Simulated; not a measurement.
Input (CCSD(T)/aug-cc-pVDZ):

Input:
```yaml
crystal:
  periodic: [false, false, false]
  atoms:
    - {symbol: N, position_ang: [0.00264570, 0.14563947, 0.02144324]}
    - {symbol: H, position_ang: [-0.80461872, -0.49692176, -0.06396564]}
    - {symbol: H, position_ang: [0.78609879, -0.52255452, -0.08613707]}
basis:
  gaussian:
    orbitals: aug-cc-pVDZ
total_charge: -1
magnetization: {spin_polarized: false}
correlation: {method: ccsd_t, electrons: outside_noble_gas}
output: {forces: true}
```

Output:

```
Functional definition: HF
integrals: 0.01 GiB planned
396 factors; integrals over basis functions are off by at most 9.0e-4 eV
mean field: 0.06 GiB planned
mean field evaluation 1: about -1510.6761 eV, gradient 1.2e1 eV
mean field evaluation 2: about -1510.6767 eV, gradient 1.2e1 eV
mean field evaluation 4: about -1511.1794 eV, gradient 2.2e0 eV
mean field evaluation 8: about -1511.2001 eV, gradient 1.8e-3 eV
mean field evaluation 16: about -1511.1990 eV, gradient 1.7e-1 eV
mean field -1511.20006588 eV, -55.5355780929 hartree, gradient 2.5e-6 eV, S^2 0.000000; 0 other end points of the search recorded, 0 dependent functions left out
1 core orbitals not correlated
reference -1511.20006588 eV, -55.5355780929 hartree; 4, 4 occupied and 36, 36 virtual orbitals, 396 factors
densities: 0.08 GiB planned
second order -5.99702227 eV of doubles, -0.00000000 eV of singles
coupled cluster: 0.07 GiB planned
cycle   1  -5.97276598 eV  change    2.4e-2 eV  update   7.9e-2
cycle   2  -6.13442839 eV  change   -1.6e-1 eV  update   2.5e-2
cycle   3  -6.19491231 eV  change   -6.0e-2 eV  update   1.3e-2
cycle   4  -6.19322317 eV  change    1.7e-3 eV  update   3.5e-3
cycle   5  -6.19187402 eV  change    1.3e-3 eV  update   1.5e-3
cycle   6  -6.19209083 eV  change   -2.2e-4 eV  update   6.1e-4
cycle   7  -6.19196681 eV  change    1.2e-4 eV  update   1.9e-4
cycle   8  -6.19192161 eV  change    4.5e-5 eV  update   6.9e-5
cycle   9  -6.19192450 eV  change   -2.9e-6 eV  update   3.2e-5
cycle  10  -6.19192087 eV  change    3.6e-6 eV  update   9.7e-6
cycle  11  -6.19191520 eV  change    5.7e-6 eV  update   5.0e-6
cycle  12  -6.19191899 eV  change   -3.8e-6 eV  update   2.4e-6
perturbative correction -0.23511250 eV, -0.0086402249 hartree
the calculation of the forces begins
Total energy: -1517.62709737 eV, -55.7717671437 hartree
Atom 0 at     0.002646     0.145639     0.021443 Å, force     0.003690     0.203116     0.029906 eV/Å
Atom 1 at    -0.804619    -0.496922    -0.063966 Å, force    -0.268671    -0.097258    -0.011234 eV/Å
Atom 2 at     0.786099    -0.522555    -0.086137 Å, force     0.264981    -0.105857    -0.018672 eV/Å
Dipole moment:    -0.006346    -0.349354    -0.051437 e Å
```
